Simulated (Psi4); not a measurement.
**CH2BN (BH2(CN)) at TPSSh/cc-pVTZ**

What is the vertical singlet–triplet gap of CH2BN (BH2(CN)) at TPSSh/cc-pVTZ? 

The results are computed with Psi4 1.11.

2 further runs of the same task are left out: 2 set aside as unsound or not needed.

## 1. The system as given

The species is CH2BN (5 atoms), meant as a singlet with charge 0. As SMILES, `[H]B([H])C#N`. Geometry: relaxed at GFN2-xTB.

Bond lengths: B1–C4 1.511 Å, C4–N5 1.149 Å, B1–H2 1.166 Å, B1–H3 1.166 Å. Angles: B1–C4–N5 180.0°, H2–B1–C4 118.9°, H3–B1–C4 118.9°, H2–B1–H3 122.2°.

## 2. A single-point energy at TPSSh/cc-pVTZ

Input file job.in:

```
memory 1.6 GB

molecule {
  0 1
  B      0.57398541     0.99694391     0.01606267
  H      2.77574312     0.95618252     0.11020883
  H     -0.56364861     2.88372207    -0.05096591
  C     -0.85164287    -1.47702884    -0.02277120
  N     -1.93443704    -3.35981967    -0.05253439
  units au
  symmetry c1
}

set {
  basis cc-pVTZ
  puream true
  e_convergence 1e-09
  d_convergence 1e-08
  scf_type pk
  dft_radial_points 99
  dft_spherical_points 590
}

E, wfn = energy("tpssh", return_wfn=True)
print_variables()
```

Started as:

```sh
psi4 -n 1 job.in job.out
```

job.out:

```text
[...]
  Running in c1 symmetry.
[...]
  Nuclear repulsion =   46.535006348143220
[...]
  Multiplicity = 1
[...]
  Nalpha       = 10
  Nbeta        = 10
[...]
    Number of basis functions: 118
[...]
   @RKS iter   1:  -118.78268623920511   -6.38455e-01   4.52391e-03 DIIS/ADIIS
[...]
   @RKS iter  10:  -118.91980179819642   -3.69482e-12   2.50420e-09 DIIS
[...]
    Orbital Energies [Eh]
    ---------------------
    Doubly Occupied:
       1A    -14.275187     2A    -10.146519     3A     -6.753360
       4A     -0.904601     5A     -0.605316     6A     -0.441798
       7A     -0.405000     8A     -0.361480     9A     -0.361264
      10A     -0.331190
[...]
  @RKS Final Energy:  -118.91980179819642
   => Energetics <=
    Nuclear Repulsion Energy =             46.5350063481432201
    One-Electron Energy =                -251.1273202036140049
    Two-Electron Energy =                 101.1323669406976364
    DFT Exchange-Correlation Energy =     -15.4598548834232670
    Empirical Dispersion Energy =           0.0000000000000000
    VV10 Nonlocal Energy =                  0.0000000000000000
    Total Energy =                       -118.9198017981964171
[...]
 Multipole Moments:
 ------------------------------------------------------------------------------------
     Multipole            Electronic (a.u.)      Nuclear  (a.u.)        Total (a.u.)
 ------------------------------------------------------------------------------------
 L = 1.  Multiply by 2.5417464519 to convert [e a0] to [Debye]
 Dipole X            :         -0.6581599            1.1688179            0.5106580
 Dipole Y            :         -1.1415063            2.0286781            0.8871718
 Dipole Z            :         -0.0167198            0.0309818            0.0142621
 Magnitude           :                                                    1.0237425
[...]
```

Run time: 25 s. Hardware: 1 thread of AMD EPYC 9R45 (Zen 5), shared host; peak memory 0.72 GiB.

## 3. The triplet: energy and forces at UTPSSh/cc-pVTZ

Input file ch2bn.py:

```python
import psi4

psi4.set_memory(1600000000)
psi4.set_num_threads(1)
psi4.core.set_output_file('output.dat', False)

geom = psi4.geometry("""
0 3
B      0.57398541     0.99694391     0.01606267
H      2.77574312     0.95618252     0.11020883
H     -0.56364861     2.88372207    -0.05096591
C     -0.85164287    -1.47702884    -0.02277120
N     -1.93443704    -3.35981967    -0.05253439
units bohr
symmetry c1
""")

psi4.set_options({
    'basis': 'cc-pVTZ',
    'reference': 'uks',
    'puream': True,
    'e_convergence': 1e-09,
    'd_convergence': 1e-08,
    'scf_type': 'pk',
    'dft_radial_points': 99,
    'dft_spherical_points': 590,
    'maxiter': 200,
})

result, w = psi4.gradient("tpssh", return_wfn=True)
psi4.oeprop(w, "WIBERG_LOWDIN_INDICES", "MAYER_INDICES", "MULLIKEN_CHARGES", title="TPSSH")
print('gradient / Eh bohr^-1')
print(result.np.round(6))
print(f'energy = {w.energy():.10f} Eh')
```

Started as:

```sh
python ch2bn.py
```

output.dat:

```text
[...]
  Running in c1 symmetry.
[...]
  Nuclear repulsion =   46.535006348143220
[...]
  Multiplicity = 3
[...]
  Nalpha       = 11
  Nbeta        = 9
[...]
    Number of basis functions: 118
[...]
   @UKS iter   1:  -118.61921993671602   -4.74989e-01   4.54063e-03 DIIS/ADIIS
[...]
   @UKS iter  14:  -118.77066863811299   -4.29168e-12   5.23901e-09 DIIS
[...]
   @S^2 Observed:                2.014605575E+00
[...]
    Orbital Energies [Eh]
    ---------------------
    Alpha Occupied:
       1A    -14.315280     2A    -10.191692     3A     -6.711073
       4A     -0.966608     5A     -0.611988     6A     -0.459994
       7A     -0.439570     8A     -0.402752     9A     -0.394863
      10A     -0.384872    11A     -0.190373
    Alpha Virtual:
      12A     -0.040162    13A      0.030052    14A      0.070026
      15A      0.098055    16A      0.120677    17A      0.127883
      18A      0.178726    19A      0.185898    20A      0.197317
      21A      0.320063    22A      0.333777    23A      0.338398
      24A      0.363863    25A      0.384475    26A      0.453131
[...]
  @UKS Final Energy:  -118.77066863811299
   => Energetics <=
    Nuclear Repulsion Energy =             46.5350063481432201
    One-Electron Energy =                -250.6981409682802564
    Two-Electron Energy =                 100.8126627152475834
    DFT Exchange-Correlation Energy =     -15.4201967332235270
    Empirical Dispersion Energy =           0.0000000000000000
    VV10 Nonlocal Energy =                  0.0000000000000000
    Total Energy =                       -118.7706686381129941
[...]
 Multipole Moments:
 ------------------------------------------------------------------------------------
     Multipole            Electronic (a.u.)      Nuclear  (a.u.)        Total (a.u.)
 ------------------------------------------------------------------------------------
 L = 1.  Multiply by 2.5417464519 to convert [e a0] to [Debye]
 Dipole X            :         -0.8947542            1.1688179            0.2740638
 Dipole Y            :         -1.5517817            2.0286781            0.4768963
 Dipole Z            :         -0.0237056            0.0309818            0.0072762
 Magnitude           :                                                    0.5500854
[...]
  -Total Gradient:
     Atom            X                  Y                   Z
    ------   -----------------  -----------------  -----------------
       1        0.037724144116     0.065390192126     0.000996807637
       2       -0.025707245097    -0.008209477118    -0.001017569275
       3        0.005760203259    -0.026356839097     0.000501036053
       4       -0.083479479511    -0.145028656098    -0.002277245854
       5        0.065702953815     0.114205775350     0.001797007160
[...]
  Mulliken Charges: (a.u.)
   Center  Symbol    Alpha    Beta     Spin     Total
       1     B     3.06584  2.18621  0.87963 -0.25205
       2     H     0.53317  0.37151  0.16166  0.09532
       3     H     0.53321  0.37148  0.16173  0.09531
       4     C     3.00800  2.92843  0.07957  0.06357
       5     N     3.85978  3.14237  0.71742 -0.00215
   Total alpha = 11.00000, Total beta =  9.00000, Total charge =  0.00000
  Mayer Bond Indices:
  Total Bond Index:
[...]
```

On the terminal:

```text
gradient / Eh bohr^-1
[[ 0.037724  0.06539   0.000997]
 [-0.025707 -0.008209 -0.001018]
 [ 0.00576  -0.026357  0.000501]
 [-0.083479 -0.145029 -0.002277]
 [ 0.065703  0.114206  0.001797]]
energy = -118.7706686381 Eh
```

Wall time 65 s (1 thread of AMD EPYC 9R45 (Zen 5), shared host); peak memory 0.74 GiB.

## 4. Outcome

At TPSSh/cc-pVTZ:

```
                                        quantity          value
                           singlet: total energy  -118.91980 Eh
                          singlet: dipole moment         2.60 D
                            singlet: HOMO energy       -9.01 eV
                            singlet: LUMO energy       -3.71 eV
                          singlet: HOMO–LUMO gap        5.31 eV
                           triplet: total energy  -118.77067 Eh
                          triplet: dipole moment         1.40 D
     triplet: HOMO energy (highest over α and β)       -5.18 eV
                                   triplet: ⟨S²⟩          2.015
               triplet: largest force on an atom     8.606 eV/Å
vertical energy of the triplet above the singlet       4.058 eV
```

What this shows: At this shape the triplet lies 4.06 eV (392 kJ/mol) above the singlet.
